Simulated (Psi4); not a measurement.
**CH7AlSi (SMILES [CH3][AlH][SiH3]) at CAM-B3LYP/cc-pVDZ**

Aim: the vertical singlet–triplet gap of CH7AlSi at CAM-B3LYP/cc-pVDZ, from 2 runs. 

Program for the calculation: Psi4 1.11.

2 further runs of the same task are left out: 2 set aside as unsound or not needed. Runs told in other sessions of the task aren't counted.

### Step 1. The molecule

CH7AlSi: 10 atoms, total charge 0, spin state singlet. SMILES: `[CH3][AlH][SiH3]`. Geometry: relaxed at PBE0-D4/def2-TZVP.

Bond lengths: C1–Al2 1.953 Å, Al2–Si3 2.461 Å, C1–H4 1.096 Å, C1–H5 1.092 Å, C1–H6 1.096 Å, Al2–H7 1.593 Å, Si3–H8 1.494 Å, Si3–H9 1.494 Å, Si3–H10 1.490 Å. Some angles: C1–Al2–Si3 120.6°, C1–Al2–H7 118.9°, Si3–Al2–H7 120.4°, Al2–C1–H4 110.5°, Al2–C1–H5 113.7°, Al2–C1–H6 110.2°, Al2–Si3–H8 110.9°, Al2–Si3–H9 110.7°, Al2–Si3–H10 114.1°, H4–C1–H5 108.0°.

### Step 2. A single-point energy at CAM-B3LYP/cc-pVDZ

The input, calc.in:

```
memory 2200 MB

molecule mol {
  C
  Al 1 r2
  Si 2 r3 1 a3
  H 1 r4 2 a4 3 d4
  H 1 r5 4 a5 2 d5
  H 1 r6 5 a6 4 d6
  H 2 r7 1 a7 5 d7
  H 3 r8 2 a8 7 d8
  H 3 r9 8 a9 2 d9
  H 3 r10 8 a10 9 d10

  r2 = 1.952969
  r3 = 2.461058
  a3 = 120.62121
  r4 = 1.09562
  a4 = 110.45658
  d4 = -123.21111
  r5 = 1.091829
  a5 = 108.03769
  d5 = -124.98245
  r6 = 1.095844
  a6 = 107.92987
  d6 = 114.42292
  r7 = 1.592747
  a7 = 118.94698
  d7 = 178.70084
  r8 = 1.493681
  a8 = 110.93412
  d8 = -121.81422
  r9 = 1.493828
  a9 = 106.27616
  d9 = 120.42919
  r10 = 1.490334
  a10 = 107.20481
  d10 = 114.36293
  symmetry c1
}

set globals {
  basis                cc-pVDZ
  puream               true
  e_convergence        1e-09
  d_convergence        1e-08
  scf_type             pk
  dft_radial_points    99
  dft_spherical_points 590
}

E, wfn = energy("cam-b3lyp", return_wfn=True)
oeprop(wfn, "WIBERG_LOWDIN_INDICES", "MAYER_INDICES", "LOWDIN_CHARGES", title="CAM-B3LYP")
print_variables()
```

Started as:

```
$ psi4 calc.in calc.out -n 1
```

calc.out, shortened:

```text
[...]
  Running in c1 symmetry.
[...]
  Nuclear repulsion =  127.815672045341344
[...]
  Multiplicity = 1
[...]
  Nalpha       = 20
  Nbeta        = 20
[...]
    Number of basis functions: 85
[...]
   @RKS iter   1:  -573.99071271926800   -6.45625e-01   7.05166e-03 DIIS/ADIIS
[...]
   @RKS iter  10:  -574.18776166978853   -6.36646e-12   5.08250e-09 DIIS
[...]
    Orbital Energies [Eh]
    ---------------------
    Doubly Occupied:
       1A    -66.189542     2A    -56.124937     3A    -10.233860
       4A     -5.340852     5A     -4.212439     6A     -3.699603
       7A     -3.699485     8A     -3.698572     9A     -2.770268
      10A     -2.762503    11A     -2.761662    12A     -0.760714
      13A     -0.605297    14A     -0.465733    15A     -0.459165
      16A     -0.456260    17A     -0.400462    18A     -0.399921
      19A     -0.349064    20A     -0.313562
[...]
  @RKS Final Energy:  -574.18776166978853
   => Energetics <=
    Nuclear Repulsion Energy =            127.8156720453413442
    One-Electron Energy =               -1048.0596045371282798
    Two-Electron Energy =                 381.6967784348829014
    DFT Exchange-Correlation Energy =     -35.6406076128844944
    Empirical Dispersion Energy =           0.0000000000000000
    VV10 Nonlocal Energy =                  0.0000000000000000
    Total Energy =                       -574.1877616697885287
[...]
 Multipole Moments:
 ------------------------------------------------------------------------------------
     Multipole            Electronic (a.u.)      Nuclear  (a.u.)        Total (a.u.)
 ------------------------------------------------------------------------------------
 L = 1.  Multiply by 2.5417464519 to convert [e a0] to [Debye]
 Dipole X            :          0.0171449           -0.0150162            0.0021287
 Dipole Y            :          1.1916351           -0.9957241            0.1959110
 Dipole Z            :          1.9767619           -2.3658568           -0.3890948
 Magnitude           :                                                    0.4356380
[...]
```

It took 20 s on 1 thread of Intel Xeon 6975P-C (Granite Rapids), shared host; peak memory 1.6 GiB.

### Step 3. The triplet: energy and gradient at UCAM-B3LYP/cc-pVDZ

The input, calc.py:

```python
import psi4

psi4.set_memory('2200 MB')
psi4.set_num_threads(1)
psi4.core.set_output_file('run.log', False)

mol = psi4.geometry("""
0 3
C
Al 1 1.952969
Si 2 2.461058 1 120.62121
H 1 1.09562 2 110.45658 3 -123.21111
H 1 1.091829 4 108.03769 2 -124.98245
H 1 1.095844 5 107.92987 4 114.42292
H 2 1.592747 1 118.94698 5 178.70084
H 3 1.493681 2 110.93412 7 -121.81422
H 3 1.493828 8 106.27616 2 120.42919
H 3 1.490334 8 107.20481 9 114.36293
symmetry c1
""")

psi4.set_options({
    'reference': 'uks',
    'puream': True,
    'e_convergence': 1e-09,
    'd_convergence': 1e-08,
    'scf_type': 'pk',
    'dft_radial_points': 99,
    'dft_spherical_points': 590,
    'maxiter': 100,
})

E, wfn = psi4.gradient('cam-b3lyp/cc-pVDZ', return_wfn=True)
psi4.oeprop(wfn, 'WIBERG_LOWDIN_INDICES', 'MAYER_INDICES', 'LOWDIN_CHARGES', title='CAM-B3LYP')
print('gradient / Eh bohr^-1')
print(E.np.round(6))
print(f'energy = {wfn.energy():.10f} Eh')
```

Started as:

```
$ python calc.py
```

run.log, shortened:

```text
[...]
  Running in c1 symmetry.
[...]
  Nuclear repulsion =  127.815672045341344
[...]
  Multiplicity = 3
[...]
  Nalpha       = 21
  Nbeta        = 19
[...]
    Number of basis functions: 85
[...]
   @UKS iter   1:  -573.84059670980878   -4.95509e-01   7.06034e-03 DIIS/ADIIS
[...]
   @UKS iter  16:  -574.04405907891305   -9.54969e-12   5.30438e-09 DIIS
[...]
   @S^2 Observed:                2.003119289E+00
[...]
  @UKS Final Energy:  -574.04405907891305
   => Energetics <=
    Nuclear Repulsion Energy =            127.8156720453413442
    One-Electron Energy =               -1047.1058131429747391
    Two-Electron Energy =                 380.8399307986796316
    DFT Exchange-Correlation Energy =     -35.5938487799593375
    Empirical Dispersion Energy =           0.0000000000000000
    VV10 Nonlocal Energy =                  0.0000000000000000
    Total Energy =                       -574.0440590789131647
  UHF NO Occupations:
  HONO-2 :   19  A 1.9993102
  HONO-1 :   20  A 1.0000000
[...]
  -Total Gradient:
     Atom            X                  Y                   Z
    ------   -----------------  -----------------  -----------------
       1        0.000679925337     0.009205772355     0.009038902169
       2       -0.000399738913    -0.031654292663     0.005391936801
       3        0.000152135982     0.025005285508    -0.013892204336
       4       -0.006632998078    -0.000565376865    -0.002752269297
       5       -0.000199426857     0.004357042976     0.004885112305
       6        0.006340514395    -0.000179927557    -0.002367920166
       7        0.000058631254     0.006102653930    -0.010156532120
       8       -0.003444735896    -0.001090949263     0.004578264016
       9        0.003477245752    -0.000921282564     0.004413220073
      10       -0.000031532585    -0.010264588544     0.000857223517
[...]
```

On the terminal:

```text
gradient / Eh bohr^-1
[[ 6.8000e-04  9.2060e-03  9.0390e-03]
 [-4.0000e-04 -3.1654e-02  5.3920e-03]
 [ 1.5200e-04  2.5005e-02 -1.3892e-02]
 [-6.6330e-03 -5.6500e-04 -2.7520e-03]
 [-1.9900e-04  4.3570e-03  4.8850e-03]
 [ 6.3410e-03 -1.8000e-04 -2.3680e-03]
 [ 5.9000e-05  6.1030e-03 -1.0157e-02]
 [-3.4450e-03 -1.0910e-03  4.5780e-03]
 [ 3.4770e-03 -9.2100e-04  4.4130e-03]
 [-3.2000e-05 -1.0265e-02  8.5700e-04]]
energy = -574.0440590789 Eh
```

Run time: 58 s. Hardware: 1 thread of Intel Xeon 6975P-C (Granite Rapids), shared host; peak memory 1.6 GiB.

### Step 4. What came out

Level: CAM-B3LYP/cc-pVDZ.

| quantity | value |
| --- | --- |
| singlet: total energy | -574.18776 Eh |
| singlet: dipole moment | 1.11 D |
| singlet: HOMO energy | -8.53 eV |
| singlet: LUMO energy | -0.70 eV |
| singlet: HOMO–LUMO gap | 7.83 eV |
| triplet: total energy | -574.04406 Eh |
| triplet: dipole moment | 1.93 D |
| triplet: HOMO energy (highest over α and β) | -4.72 eV |
| triplet: LUMO energy (lowest over α and β) | -4.60 eV |
| triplet: ⟨S²⟩ | 2.003 |
| triplet: largest force on an atom | 1.651 eV/Å |
| vertical energy of the triplet above the singlet | 3.910 eV |

**Reading.** At this shape the triplet lies 3.91 eV (377 kJ/mol) above the singlet.
